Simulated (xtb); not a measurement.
The xtb input for a single point on S₂⁺ in an excited quartet state (its ground state is a doublet):
```
$ xtb mol.xyz --gfn 2 --chrg 1 --uhf 3 --json

# file mol.xyz
2

S     -0.00000000    -0.00000000    -0.95002097
S      0.00000000     0.00000000     0.95002097
```

### Question
What does this run give for the total energy?

### Answer

| Property | Result |
|---|---|
| total energy | -5.8863 Eh |
